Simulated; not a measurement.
# Strength of the C–C bond: C4H6O → C2H5O + C2H

Species: C4H6O (methyl propargyl ether) `C#CCOC`, singlet; C2H5O (methoxymethyl) `[CH2]OC`, doublet; C2H `[C]#C`, doublet. 

Shapes, held fixed at every level: PBE0-D4/def2-TZVP. Flexible molecules stand in one conformer, not always the lowest. Programs: an electronic-structure code. The zero-point and thermal change to 298 K, harmonic and unscaled (PBE0-D4/def2-TZVP), is -16.8 kJ/mol.

(1) Estimate ΔH(298 K) of this reaction.

Results:

(1) B2PLYP/def2-TZVPP gives ΔH(298 K) = +493.3 kJ/mol; the levels span +358.6 to +508.3. The median of the levels is +485.7. Hartree–Fock misses the correlation of the pair that is broken and comes out low. No measured value is set beside it here. Spin contamination: C2H (⟨S²⟩ up to 1.11). Open shells run unrestricted unless RO is named.

```csv
level,kind,ΔH(298 K) (kJ/mol)
HF/def2-TZVPP,Hartree–Fock,+358.6
r2SCAN-D4/def2-TZVPP,meta-GGA,+474.5
BHLYP-D4/def2-TZVPP,global hybrid,+485.7
PBE0-D4/def2-TZVPP,global hybrid,+498.5
r2SCAN0-D4/def2-TZVPP,global hybrid,+474.0
wB97X-V/def2-TZVPP,range-separated hybrid,+508.3
B2PLYP/def2-TZVPP,double hybrid,+493.3
```

Run times: 24 timed runs behind this (inputs of 3 to 11 atoms) took 0.75 s to 2 min of wall time each (median 3.9 s), on 2 to 4 threads of Arm Neoverse V1 (where recorded). Some hosts were shared, so the times are rough. The program was a development build.
